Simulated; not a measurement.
Reaction (substitution at a C–C bond): `FCC1CO1` + `N=CO` → `O/C=N/CF` + `C1CO1`

Gas-phase electronic energies from the program, PBE0-D4/def2-TZVP geometries. CCSD(T)/CBS adds triple-zeta CCSD(T) − MP2 to the extrapolated MP2 energy (def2 sets, frozen cores). This one scheme is used for every species. DFT in def2-TZVPP. B3LYP here is the variant with VWN-RPA as its local correlation; programs differ in this. Each species was taken in one conformer, which may not be the lowest.

```csv
level,ΔE (eV)
B3LYP-D4,0.11
SCS-MP2/def2-TZVPP,0.15
```

Problem. What does CCSD(T)/CBS give? (Estimate.)

Solution. Computed: +0.17 eV. The listed levels differ from it by -0.06, -0.02 eV.

Largest T1 diagnostic among the species: 0.014.

Leaving LDA and LC-ωPBE aside and taking each functional with its dispersion term where it has one, the values, not all of them listed here, spread over 0.05 eV, from BLYP-D4 to ωB97M-V. At CCSD(T), def2-SVP lies −0.07 eV from the extrapolated value and def2-TZVPP −0.01 eV.

CCSD(T)/CBS has its own doubt, a few kJ/mol and more with outer-core shells, so smaller differences from it don't rank the levels.

Wall times of runs on species here (6 to 10 atoms): BLYP-D4/def2-TZVPP single point (4 runs), 0.75 to 7 s each; PBE0-D4/def2-TZVP vibrational analysis (4 runs), 15 s to 4.1 min each. They ran on 2 to 4 threads of various Arm Neoverse and Intel Xeon processors (where recorded). Some hosts were shared, and the program was a development build.
